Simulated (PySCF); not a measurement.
Simulated outer-valence photoelectron spectrum of `c1cnncn1`. The calculation used EOM-IP-CCSD/aug-cc-pVDZ in PySCF, restricted Hartree–Fock reference, frozen core, non-relativistic, gas phase, PBE0-D3(BJ)/def2-SVP geometry.

Each root has a Gaussian of 0.5 eV full width with its one-hole share as area; cross sections and vibrations are left out, and the highest printed point is 100.

(ionisation energy (eV), intensity): (8.6, 1), (8.8, 7), (9.0, 34), (9.2, 70), (9.4, 59), (9.6, 20), (9.8, 3), (10.0, 0), (10.2, 0), (10.4, 0), (10.6, 2), (10.8, 18), (11.0, 57), (11.2, 79), (11.4, 72), (11.6, 85), (11.8, 97), (12.0, 100), (12.2, 99), (12.4, 91), (12.6, 57), (12.8, 17), (13.0, 2), (13.2, 0), (13.4, 0), (13.6, 0), (13.8, 0), (14.0, 0), (14.2, 0), (14.4, 0), (14.6, 4), (14.8, 24), (15.0, 69), (15.2, 99), (15.4, 97), (15.6, 63), (15.8, 21), (16.0, 3), (16.2, 4), (16.4, 23), (16.6, 61), (16.8, 68), (17.0, 31), (17.2, 6), (17.4, 0)

Question: Where are the maxima, and how many lines lie under the curve?

Answer: 5 maxima, at 9.3, 11.2, 12.1, 15.3 and 16.7 eV, from 8 lines. At this width some lines have no maximum of their own.

Question: List the lines with their holes.

Answer: 
| E (eV) | leading hole (HF orbital) | area | Koopmans (eV) |
| --- | --- | --- | --- |
| 9.26 | HOMO-1 | 0.94 | 11.11 |
| 11.16 | HOMO | 0.96 | 10.94 |
| 11.67 | HOMO-3 | 0.94 | 13.60 |
| 12.05 | HOMO-4 | 0.93 | 14.32 |
| 12.44 | HOMO-2 | 0.94 | 12.65 |
| 15.12 | HOMO-6 | 0.95 | 16.76 |
| 15.47 | HOMO-5 | 0.91 | 16.75 |
| 16.72 | HOMO-7 | 0.94 | 18.44 |

The widest gap, 2.68 eV, lies between 12.44 and 15.12 eV. Only orbitals with −ε under 21 eV, eight at most, were ionised, so the high end of the curve may lack lines.

Time: 3.6 min; peak memory 2.9 GiB. Hardware: one thread of an Intel Xeon 6975P-C, no GPU, shared host.
